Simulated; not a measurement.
**Nudged elastic band run: BClFH**

The input (input.yaml):

```yaml
crystal:
  periodic: [false, false, false]
  atoms:
    - { symbol: B, position_ang: [0.359501, 0.0, 0.071918] }
    - { symbol: Cl, position_ang: [0.723566, 0.0, 1.79299] }
    - { symbol: H, position_ang: [1.238163, 0.0, -0.727406] }
    - { symbol: F, position_ang: [-0.897531, 0.0, -0.315502] }
basis:
  gaussian: { orbitals: "6-31G*" }
hamiltonian:
  xc: b3lyp
neb:
  order_check: false
  images: 9
  f_tol: 0.05
  max_iterations: 60
  final_atoms:
    - { symbol: B, position_ang: [-0.46505506, 0.00025684, -0.51948045] }
    - { symbol: Cl, position_ang: [2.14973851, -6.682e-05, 1.77680239] }
    - { symbol: H, position_ang: [1.16521822, -0.00010045, 0.90546768] }
    - { symbol: F, position_ang: [-1.42620267, -8.957e-05, -1.34078962] }
  initial_path:
    images:
      - { positions_ang: [[0.359501, 0.0, 0.071918], [0.723566, 0.0, 1.79299], [1.238163, 0.0, -0.727406], [-0.897531, 0.0, -0.315502]] }
      - { positions_ang: [[0.28716773, 0.0, 0.05829369], [0.82020092, 0.0, 1.7687591], [1.26479897, 0.0, -0.62384905], [-0.94846861, 0.0, -0.38120374]] }
      - { positions_ang: [[0.21483445, 0.0, 0.04466938], [0.91683583, 0.0, 1.7445282], [1.29143494, 0.0, -0.52029209], [-0.99940622, 0.0, -0.44690549]] }
      - { positions_ang: [[0.14250118, 0.0, 0.03104507], [1.01347075, 0.0, 1.7202973], [1.31807091, 0.0, -0.41673514], [-1.05034383, 0.0, -0.51260723]] }
      - { positions_ang: [[0.0701679, 0.0, 0.01742077], [1.11010567, 0.0, 1.6960664], [1.34470687, 0.0, -0.31317819], [-1.10128144, 0.0, -0.57830897]] }
      - { positions_ang: [[-0.00216537, 0.0, 0.00379646], [1.20674059, 0.0, 1.67183549], [1.37134284, 0.0, -0.20962123], [-1.15221906, 0.0, -0.64401072]] }
      - { positions_ang: [[-0.09474331, 5.137e-05, -0.10085892], [1.39534017, -1.336e-05, 1.69282887], [1.33011792, -2.009e-05, 0.01339655], [-1.20701578, -1.791e-05, -0.7833665]] }
      - { positions_ang: [[-0.18732125, 0.00010274, -0.2055143], [1.58393976, -2.673e-05, 1.71382225], [1.288893, -4.018e-05, 0.23641433], [-1.2618125, -3.583e-05, -0.92272228]] }
      - { positions_ang: [[-0.27989919, 0.0001541, -0.31016969], [1.77253934, -4.009e-05, 1.73481563], [1.24766807, -6.027e-05, 0.45943212], [-1.31660923, -5.374e-05, -1.06207806]] }
      - { positions_ang: [[-0.37247712, 0.00020547, -0.41482507], [1.96113893, -5.345e-05, 1.75580901], [1.20644315, -8.036e-05, 0.6824499], [-1.37140595, -7.165e-05, -1.20143384]] }
      - { positions_ang: [[-0.46505506, 0.00025684, -0.51948045], [2.14973851, -6.682e-05, 1.77680239], [1.16521822, -0.00010045, 0.90546768], [-1.42620267, -8.957e-05, -1.34078962]] }
```

Command:

```bash
$ dft run input.yaml --threads 1 --pin off --max-ram 2048MiB --backend cpu --events-out ev --progress --plain --runs-dir out
```

Output, in part (warnings, iteration lines, the closing report on the highest movable image, with atoms numbered from 0):

```
NEB end point (image 0): max|allowed force component| = 1.359e-2 eV/Å (the criterion of neb.relax_end_points is 1.000e-2)
NEB end point (image 10): max|allowed force component| = 1.826e-3 eV/Å (the criterion of neb.relax_end_points is 1.000e-2)
NEB iter   1: max|band force component| = 4.508e0 eV/Å  barrier→ = 4.7754 eV  barrier← = 1.5397 eV  Δτ_max = 0.2000 Å  (256 SCF iters)
NEB iter   2: max|band force component| = 1.756e0 eV/Å  barrier→ = 4.0100 eV  barrier← = 0.7743 eV  Δτ_max = 0.2000 Å  (240 SCF iters)
NEB iter   3: max|band force component| = 4.474e0 eV/Å  barrier→ = 4.0166 eV  barrier← = 0.7808 eV  Δτ_max = 0.1022 Å  (233 SCF iters)
NEB iter   4: max|band force component| = 2.165e0 eV/Å  barrier→ = 3.8984 eV  barrier← = 0.6626 eV  Δτ_max = 0.1906 Å  (228 SCF iters)
NEB iter   5: max|band force component| = 3.155e0 eV/Å  barrier→ = 3.9207 eV  barrier← = 0.6850 eV  Δτ_max = 0.0667 Å  (231 SCF iters)
NEB iter   6: max|band force component| = 2.024e0 eV/Å  barrier→ = 3.7521 eV  barrier← = 0.5163 eV  Δτ_max = 0.0960 Å  (227 SCF iters)
NEB iter   7: max|band force component| = 8.265e-1 eV/Å  barrier→ = 3.6782 eV  barrier← = 0.4425 eV  Δτ_max = 0.0884 Å  (226 SCF iters)
NEB iter   8: max|band force component| = 7.744e-1 eV/Å  barrier→ = 3.6614 eV  barrier← = 0.4257 eV  Δτ_max = 0.0649 Å  (224 SCF iters)
NEB iter   9: max|band force component| = 6.145e-1 eV/Å  barrier→ = 3.6656 eV  barrier← = 0.4299 eV  Δτ_max = 0.0659 Å  (219 SCF iters)
NEB iter  10: max|band force component| = 7.635e-1 eV/Å  barrier→ = 3.6664 eV  barrier← = 0.4307 eV  Δτ_max = 0.0327 Å  (213 SCF iters)
NEB iter  11: max|band force component| = 1.566e-1 eV/Å  barrier→ = 3.6654 eV  barrier← = 0.4297 eV  CI = image 4  Δτ_max = 0.0242 Å  (213 SCF iters)
NEB iter  12: max|band force component| = 8.933e-2 eV/Å  barrier→ = 3.6701 eV  barrier← = 0.4344 eV  CI = image 4  Δτ_max = 0.0129 Å  (209 SCF iters)
NEB iter  13: max|band force component| = 8.203e-2 eV/Å  barrier→ = 3.6698 eV  barrier← = 0.4340 eV  CI = image 4  Δτ_max = 0.0047 Å  (202 SCF iters)
NEB iter  14: max|band force component| = 2.405e-2 eV/Å  barrier→ = 3.6697 eV  barrier← = 0.4340 eV  CI = image 4  Δτ_max = 0.0000 Å  (402 SCF iters)
Total energy: -15930.81910097 eV, -585.4468036637 hartree
Atom 0 at     0.090951    -0.000003    -0.554114 Å, force    -0.003878     0.000000    -0.001012 eV/Å
Atom 1 at     1.288281     0.000003     1.770094 Å, force     0.000123     0.000000     0.001307 eV/Å
Atom 2 at     1.211128    -0.000003     0.078319 Å, force     0.002554    -0.000000     0.000027 eV/Å
Atom 3 at    -1.166661     0.000003    -0.472299 Å, force     0.001201    -0.000000    -0.000322 eV/Å
Dipole moment:    -0.445829    -0.000002    -0.816639 e Å
```

It converged. Neighbouring images differ by up to 1.4 eV, so the band resolves the path poorly. A vibrational analysis at the climbing image gives one clearly imaginary mode, 745i cm⁻¹: a first-order saddle point. The orbitals stay closed-shell, which can raise the energy where a bond breaks towards radicals; this wasn't checked here.

Final band (atoms are numbered from 1 in the order of the input):

```json
{"image": "0", "path coordinate (Å)": "0.00", "energy (kJ/mol)": "0.0", "B1–Cl2 (Å)": "1.76", "B1–H3 (Å)": "1.19", "Cl2–H3 (Å)": "2.57"}
{"image": "1", "path coordinate (Å)": "0.33", "energy (kJ/mol)": "41.9", "B1–Cl2 (Å)": "1.83", "B1–H3 (Å)": "1.16", "Cl2–H3 (Å)": "2.29"}
{"image": "2", "path coordinate (Å)": "0.65", "energy (kJ/mol)": "177.1", "B1–Cl2 (Å)": "2.07", "B1–H3 (Å)": "1.14", "Cl2–H3 (Å)": "2.09"}
{"image": "3", "path coordinate (Å)": "0.98", "energy (kJ/mol)": "314.6", "B1–Cl2 (Å)": "2.37", "B1–H3 (Å)": "1.17", "Cl2–H3 (Å)": "1.91"}
{"image": "4", "path coordinate (Å)": "1.30", "energy (kJ/mol)": "354.1", "B1–Cl2 (Å)": "2.61", "B1–H3 (Å)": "1.29", "Cl2–H3 (Å)": "1.69"}
{"image": "5", "path coordinate (Å)": "1.61", "energy (kJ/mol)": "340.4", "B1–Cl2 (Å)": "2.79", "B1–H3 (Å)": "1.56", "Cl2–H3 (Å)": "1.44"}
{"image": "6", "path coordinate (Å)": "1.92", "energy (kJ/mol)": "326.3", "B1–Cl2 (Å)": "3.05", "B1–H3 (Å)": "1.84", "Cl2–H3 (Å)": "1.34"}
{"image": "7", "path coordinate (Å)": "2.23", "energy (kJ/mol)": "319.9", "B1–Cl2 (Å)": "3.24", "B1–H3 (Å)": "2.00", "Cl2–H3 (Å)": "1.32"}
{"image": "8", "path coordinate (Å)": "2.54", "energy (kJ/mol)": "315.8", "B1–Cl2 (Å)": "3.35", "B1–H3 (Å)": "2.07", "Cl2–H3 (Å)": "1.32"}
{"image": "9", "path coordinate (Å)": "2.84", "energy (kJ/mol)": "313.2", "B1–Cl2 (Å)": "3.43", "B1–H3 (Å)": "2.13", "Cl2–H3 (Å)": "1.32"}
{"image": "10", "path coordinate (Å)": "3.15", "energy (kJ/mol)": "312.2", "B1–Cl2 (Å)": "3.48", "B1–H3 (Å)": "2.17", "Cl2–H3 (Å)": "1.31"}
```

Time of the run: 2.3 min on 1 thread of Arm Neoverse V1, on a shared host, peak memory 0.097 GiB.
